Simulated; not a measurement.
A nudged elastic band was laid between two geometries of BClFH + H2 (6 atoms, charge 0, multiplicity 1).

The calculation used RKS PBE0-D4/cc-pVDZ.

```yaml
movable_images: 9
climbing_image: yes
spring: 5.0 eV/Å²
optimiser: quadratic models (default)
start_path: through a guess of the saddle point
force_threshold: 0.03 eV/Å
iteration_limit: 60
end_points: relaxed
```

Image 0:

```xyz
6
Properties=species:S:1:pos:R:3
B 0.017 -0.487 -0.039
F 0.034 -0.886 1.223
Cl 1.516 -0.518 -0.944
H -1.005 -0.126 -0.552
H 0.389 2.396 0.786
H 0.197 2.085 1.455
```

Image 10:

```xyz
6
Properties=species:S:1:pos:R:3
B -0.064 0.592 -0.244
F -0.061 0.344 1.699
Cl 1.589 -0.091 -0.506
H -0.977 -0.145 -0.492
H -0.139 1.789 -0.246
H 0.801 -0.025 1.719
```

**Question.** What changes between the two ends?

**Answer.** Bonds broken: B1–F2, H5–H6. Bonds formed: B1–H5, F2–H6. BClFH + H2 becomes BClH2 + FH.

**Question.** What energy profile does the band end with?

**Answer.** It converged. The highest image is number 5 of 0 to 10, 1.71 eV above the first end and 0.60 eV above the last; the last end lies 1.11 eV above the first. A vibrational analysis at the climbing image gives one clearly imaginary mode, 1138i cm⁻¹: a first-order saddle point. The orbitals stay closed-shell, which can raise the energy where a bond breaks towards radicals; this wasn't checked here.

```
image  path coordinate (Å)  energy (eV)  B1–F2 (Å)  H5–H6 (Å)  B1–H5 (Å)
    0                 0.00         0.00       1.32       0.76       3.02
    1                 0.41         0.01       1.33       0.76       2.66
    2                 0.83         0.09       1.33       0.76       2.29
    3                 1.24         0.32       1.34       0.77       1.91
    4                 1.66         0.96       1.42       0.82       1.54
    5                 2.07         1.71       1.63       1.06       1.33
    6                 2.54         1.32       1.95       1.54       1.23
    7                 3.01         1.19       2.07       2.11       1.21
    8                 3.47         1.17       2.07       2.47       1.20
    9                 3.94         1.14       2.03       2.70       1.20
   10                 4.41         1.11       1.96       2.83       1.20
```

**Question.** What is the geometry of the highest image?

**Answer.** 
```xyz
6
Properties=species:S:1:pos:R:3
B 0.092 0.274 0.002
F 0.104 -0.121 1.581
Cl 1.572 -0.262 -0.809
H -0.984 0.038 -0.468
H 0.189 1.547 0.360
H 0.176 0.988 1.264
```

**Question.** What are the harmonic wavenumbers there?

**Answer.** 1138i, 285, 658, 767, 804, 1012, 1044, 1156, 1401, 1980, 2250, 2709 cm⁻¹.

Run time: 7.4 min on 1 thread of Arm Neoverse V1, on a shared host, peak memory 0.12 GiB.
